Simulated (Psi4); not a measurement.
# C2H4F− (SMILES C[CH-]F) at CCSD(T)/6-31G(d) (Cholesky decomposition, spherical functions, cholesky tolerance 1e-05, sweep point 7)

What is the vertical ionisation energy of C2H4F− at CCSD(T)/6-31G* (Cholesky decomposition, spherical functions, cholesky tolerance 1e-05, sweep point 7)? 

The results are computed with Psi4 1.11.

2 further runs of the same task are left out: 2 set aside as unsound or not needed.

## Step 1: The structure to begin with

C2H4F− has 7 atoms, charge -1, and is taken as a singlet. As SMILES, `C[CH-]F`. The coordinates come from a GFN2-xTB relaxation.

Bond lengths: C1–C2 1.534 Å, C2–F3 1.512 Å, C1–H4 1.112 Å, C1–H5 1.097 Å, C1–H6 1.097 Å, C2–H7 1.137 Å. Angles: C1–C2–F3 104.2°, C1–C2–H7 105.5°, F3–C2–H7 100.0°, C2–C1–H4 116.8°, C2–C1–H5 108.1°, C2–C1–H6 110.3°, H4–C1–H5 107.2°, H4–C1–H6 106.6°, H5–C1–H6 107.5°.

## Step 2: The energy at CCSD(T)/6-31G(d) (Cholesky decomposition, spherical functions, cholesky tolerance 1e-05, sweep point 7)

File c2h4f.in:

```
memory 1.6 GB

molecule {
  -1 1
  C     -0.93171057     0.68084943    -0.17357134
  C      1.83118241    -0.08934625     0.24328334
  F      1.69701185    -2.11443346     2.25489680
  H     -2.28940320    -0.86377491    -0.60803828
  H     -0.99669825     2.01681021    -1.75833347
  H     -1.66411172     1.66089919     1.50072600
  H      2.35374837    -1.29100420    -1.45896305
  units bohr
  symmetry c1
}

set basis 6-31G*
set puream true
set scf_type cd
set num_frozen_docc 3
set cholesky_tolerance 1e-05

result, w = energy('ccsd(t)', return_wfn=True)
print_variables()
```

Started as:

```bash
$ psi4 -n 1 c2h4f.in c2h4f.out
```

c2h4f.out:

```text
[...]
  Running in c1 symmetry.
[...]
  Nuclear repulsion =   69.247302834738335
[...]
  Multiplicity = 1
[...]
  Nalpha       = 13
  Nbeta        = 13
[...]
    Number of basis functions: 50
[...]
   @RHF iter   1:  -177.27119587479783   -9.37984e-01   8.17523e-03 ADIIS/DIIS
[...]
   @RHF iter  12:  -177.36945882641379   -1.93268e-12   4.37707e-09 DIIS
[...]
    Orbital Energies [Eh]
    ---------------------
    Doubly Occupied:
       1A    -25.956082     2A    -10.997556     3A    -10.968690
       4A     -1.241911     5A     -0.755363     6A     -0.541697
       7A     -0.379058     8A     -0.357784     9A     -0.338784
      10A     -0.316686    11A     -0.284895    12A     -0.210202
      13A     -0.029532
[...]
  @RHF Final Energy:  -177.36945882641379
   => Energetics <=
    Nuclear Repulsion Energy =             69.2473028347383348
    One-Electron Energy =                -388.4770429742360420
    Two-Electron Energy =                 141.8602813130839309
    Total Energy =                       -177.3694588264137906
[...]
 Multipole Moments:
 ------------------------------------------------------------------------------------
     Multipole            Electronic (a.u.)      Nuclear  (a.u.)        Total (a.u.)
 ------------------------------------------------------------------------------------
 L = 1.  Multiply by 2.5417464519 to convert [e a0] to [Debye]
 Dipole X            :          2.5576667           -3.4115633           -0.8538967
 Dipole Y            :         -2.9859479            2.8069711           -0.1789768
 Dipole Z            :          3.4686406           -3.5841157           -0.1154750
 Magnitude           :                                                    0.8800606
[...]
      * MP2 total energy                      = -177.800883744431559
[...]
      * CCSD total energy                     = -177.830794601050400
[...]
      * CCSD(T) total energy                  = -177.841773236267358
[...]
```

It took 12 s on 1 thread of Intel Xeon Platinum 8488C (Sapphire Rapids), shared host; peak memory 0.24 GiB.

## Step 3: Doublet neutral C2H4F, same level

File input.inp:

```
memory 1600 MB

molecule mol {
  0 2
  C     -0.93171057     0.68084943    -0.17357134
  C      1.83118241    -0.08934625     0.24328334
  F      1.69701185    -2.11443346     2.25489680
  H     -2.28940320    -0.86377491    -0.60803828
  H     -0.99669825     2.01681021    -1.75833347
  H     -1.66411172     1.66089919     1.50072600
  H      2.35374837    -1.29100420    -1.45896305
  units bohr
  symmetry c1
}

set globals {
  basis              6-31G*
  reference          uhf
  puream             true
  scf_type           cd
  num_frozen_docc    3
  cholesky_tolerance 1e-05
  maxiter            150
}

energy_value, wavefunction = energy("ccsd(t)", return_wfn=True)
```

Started as:

```bash
$ psi4 -n 1 input.inp input.out
```

input.out:

```text
[...]
  Running in c1 symmetry.
[...]
  Nuclear repulsion =   69.247302834738335
[...]
  Multiplicity = 2
[...]
  Nalpha       = 13
  Nbeta        = 12
[...]
    Number of basis functions: 50
[...]
   @UHF iter   1:  -177.33123954871292   -9.98027e-01   6.99141e-03 ADIIS/DIIS
[...]
   @UHF iter  16:  -177.40535121546367   -1.98952e-12   9.11678e-09 DIIS
[...]
   @S^2 Observed:                7.566115241E-01
[...]
    Orbital Energies [Eh]
    ---------------------
    Alpha Occupied:
       1A    -26.254161     2A    -11.358251     3A    -11.241564
       4A     -1.530183     5A     -1.038697     6A     -0.849090
       7A     -0.669800     8A     -0.644404     9A     -0.620377
      10A     -0.576291    11A     -0.541450    12A     -0.507922
      13A     -0.448957
    Alpha Virtual:
      14A      0.234061    15A      0.247019    16A      0.285521
      17A      0.310465    18A      0.317107    19A      0.376725
      20A      0.694015    21A      0.716481    22A      0.750925
      23A      0.790888    24A      0.801921    25A      0.891306
[...]
  @UHF Final Energy:  -177.40535121546367
   => Energetics <=
    Nuclear Repulsion Energy =             69.2473028347383348
    One-Electron Energy =                -381.4117178980388871
    Two-Electron Energy =                 134.7590638478368987
    Total Energy =                       -177.4053512154636678
  UHF NO Occupations:
  HONO-2 :   11  A 1.9990701
  HONO-1 :   12  A 1.9989181
[...]
 Multipole Moments:
 ------------------------------------------------------------------------------------
     Multipole            Electronic (a.u.)      Nuclear  (a.u.)        Total (a.u.)
 ------------------------------------------------------------------------------------
 L = 1.  Multiply by 2.5417464519 to convert [e a0] to [Debye]
 Dipole X            :          3.1359523           -3.4115633           -0.2756111
 Dipole Y            :         -2.2692341            2.8069711            0.5377370
 Dipole Z            :          2.8085378           -3.5841157           -0.7755778
 Magnitude           :                                                    0.9831803
[...]
      * MP2 total energy                      = -177.815745269447262
[...]
      * CCSD total energy                     = -177.846088590777242
[...]
      * CCSD(T) total energy                     = -177.857022068680379
[...]
```

Run time: 23 s. Hardware: 1 thread of Intel Xeon Platinum 8488C (Sapphire Rapids), shared host; peak memory 0.24 GiB.

## Step 4: Summary of results

At CCSD(T)/6-31G* (Cholesky decomposition, spherical functions, cholesky tolerance 1e-05, sweep point 7), 3 core orbitals frozen:

| quantity | value |
| --- | --- |
| singlet C2H4F−: total energy | -177.84177 Eh |
| singlet C2H4F−: HOMO energy (Hartree–Fock orbitals) | -0.80 eV |
| singlet C2H4F−: LUMO energy (Hartree–Fock orbitals) | 12.27 eV |
| singlet C2H4F−: HOMO–LUMO gap (to an unbound level, set by the basis) | 13.07 eV |
| singlet C2H4F−: correlation energy (3 core orbitals frozen) | -472.3 mEh |
| singlet C2H4F−: (T) correction | -10.98 mEh |
| singlet C2H4F−: T1 diagnostic | 0.011 |
| doublet neutral C2H4F: total energy | -177.85702 Eh |
| doublet neutral C2H4F: HOMO energy (Hartree–Fock orbitals) (highest over α and β) | -12.22 eV |
| doublet neutral C2H4F: LUMO energy (Hartree–Fock orbitals) (lowest over α and β) | 2.56 eV |
| doublet neutral C2H4F: correlation energy (3 core orbitals frozen) | -451.6 mEh |
| doublet neutral C2H4F: (T) correction | -10.93 mEh |
| doublet neutral C2H4F: ⟨S²⟩ of the reference determinant | 0.757 |
| doublet neutral C2H4F: T1 diagnostic | 0.024 |
| vertical detachment energy (to the doublet neutral) | -0.415 eV |

What this shows: The species is unbound against losing an electron at this level, by 0.41 eV (−40.0 kJ/mol); missing correlation or diffuse functions can give that sign where the real anion is bound. The triples (singlet C2H4F−) make up 2.3 % of the correlation energy. The triples (doublet neutral C2H4F) make up 2.4 % of the correlation energy.
